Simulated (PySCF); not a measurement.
Maleonitrile, C₄H₂N₂.
SMILES with atom numbers: `[N:1]#[C:2]/[CH:3]=[CH:4]\[C:5]#[N:6]` (hydrogens: H7 on C3; H8 on C4)

Computed with PySCF, TDDFT wB97X-D/def2-SVPD, vertical, gas phase, core orbitals frozen in the response. Geometry: PBE0-D3(BJ)/def2-SVP; no solvent, vibrations or thermal averaging.

Computed singlets:

| state | E (eV) | f |
| --- | --- | --- |
| S1 | 5.51 | 0.364 |
| S2 | 5.77 | 0.0000 |
| S3 | 5.82 | 0.0001 |
| S4 | 6.85 | 0.0001 |
| S5 | 6.93 | 0.034 |
| S6 | 7.08 | 0.018 |
| S7 | 7.24 | 0.0000 |
| S8 | 7.49 | 0.0000 |
| S9 | 8.21 | 0.192 |
| S10 | 8.53 | 0.0018 |

Question: Build the mean polarisability up from these states and compare it with the full response value.

Answer: Each state adds f / ΔE² (ΔE in hartree, 27.2114 eV).

```tsv
state	f/ΔE² (au)	running sum (au)	running share of α (%)
S1	8.86	8.86	15.4
S2	0.00	8.86	15.4
S3	0.00	8.87	15.4
S4	0.00	8.87	15.4
S5	0.53	9.40	16.3
S6	0.27	9.66	16.8
S7	0.00	9.66	16.8
S8	0.00	9.66	16.8
S9	2.11	11.78	20.4
S10	0.02	11.80	20.5
```

The full response gives 57.61 au (8.54 Å³), so 45.8 au comes from the higher roots of the same equations.

Question: By how much does the contribution of these states grow at 1064 nm?

Answer: With ω = 0.0428 hartree each state's term in the mean polarisability goes from f / ΔE² to f / (ΔE² − ω²); the sum over all 10 states goes from 11.80 to 12.28 au, a rise of 0.48 au.

The largest single term belongs to S1, which also has the largest f.

The TDDFT wB97X-D/def2-SVPD run behind this (8 atoms in its input) took 68 s (wall time) on one thread (processor not recorded).
